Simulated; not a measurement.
Input for the program: R-SVWN5/def2-TZVPPD on C2H2 (SMILES C#C). Files ending in .json are basis or fitting sets from the Basis Set Exchange.

Input:
```yaml
crystal:
  periodic: [false, false, false]
  atoms:
    - {symbol: C, position_ang: [0.42229757, -0.24328049, -0.58113659]}
    - {symbol: C, position_ang: [-0.33587133, 0.00520841, 0.31109152]}
    - {symbol: H, position_ang: [1.09553213, -0.46375577, -1.37326245]}
    - {symbol: H, position_ang: [-1.00565897, 0.22474297, 1.10641608]}
basis:
  gaussian:
    orbitals: def2-TZVPPD.json
hamiltonian:
  xc: {name: SVWN5}
scf: {lower_state_search: off}
```

The log:

```
WARN dft: RAYON_NUM_THREADS=1 ignored (pool sized by the plan → 1); use --threads N
Functional definition: SVWN5
these checks for a lower state are left out or cut short: stability, starts, cluster_reference, orbital_swaps, neighbouring_geometries, increment
integrals: 0.01 GiB planned
466 factors; their error is unknown
mean field: 0.21 GiB planned
mean field evaluation 1: about -2078.4546 eV, gradient 5.2e1 eV
mean field evaluation 2: about -2071.8014 eV, gradient 7.1e1 eV
mean field evaluation 4: about -2085.0599 eV, gradient 5.7e-1 eV
mean field evaluation 8: about -2085.0463 eV, gradient 1.4e-1 eV
mean field -2085.04632832 eV, -76.6240392705 hartree, gradient 1.1e-6 eV, S^2 0.000000; 0 other end points of the search recorded, 0 dependent functions left out
reference -2085.04635497 eV, -76.6240402499 hartree; 7, 7 occupied and 101, 101 virtual orbitals, 466 factors
Total energy: -2085.04635497 eV, -76.6240402499 hartree
Checks for a lower state left out: stability, starts, cluster_reference, orbital_swaps, neighbouring_geometries, increment
```

The run converged.

Cost: roughly 0.19 core-seconds.
